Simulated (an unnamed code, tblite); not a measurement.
# Redistribution: C3H6O + C4H9Cl → C2H3ClO + C5H12

Species: C3H6O (acetone) `CC(C)=O`, singlet; C4H9Cl (2-chlorobutane) `CCC(C)Cl`, singlet; C2H3ClO (acetyl chloride) `CC(=O)Cl`, singlet; C5H12 (isopentane) `CCC(C)C`, singlet. The partners trade CH3 for Cl; both sit on C, so the bond types are kept.

Shapes, held fixed at every level: PBE0-D4/def2-TZVP. Flexible molecules stand in one conformer, not always the lowest. Programs: unnamed code, tblite 0.8.0. Electronic energies: no zero-point or thermal term.

```tsv
level	kind	ΔE (kJ/mol)	less CCSD(T)/CBS estimate
GFN1-xTB	semi-empirical	-21.1	-12.6
r2SCAN-D4/def2-TZVPP	meta-GGA	-18.9	-10.4
B3LYP-D4/def2-TZVPP	global hybrid	-13.0	-4.5
wB97M-V/def2-TZVPP	range-separated hybrid	-9.8	-1.3
wB97X-V/def2-TZVPP	range-separated hybrid	-8.5	0.0
MP2/def2-SVP	perturbation theory	-21.4	-12.9
CCSD/def2-SVP	coupled cluster or CI	-13.2	-4.7
CCSD(T)/def2-TZVPP	coupled cluster or CI	-11.5	-3.0
CCSD(T)/CBS estimate	coupled cluster or CI	-8.5	0.0
```

The highest level, CCSD(T)/CBS estimate, gives ΔE = -8.5 kJ/mol; the levels span -21.4 to -8.5. The column of differences is taken from that level and isn't an error. No measured value is set beside it here. The CBS estimate extrapolates MP2 from def2-TZVPP and def2-QZVPP and adds CCSD(T) − MP2 in the triple-zeta set, cores frozen.

The unnamed code was a development build.
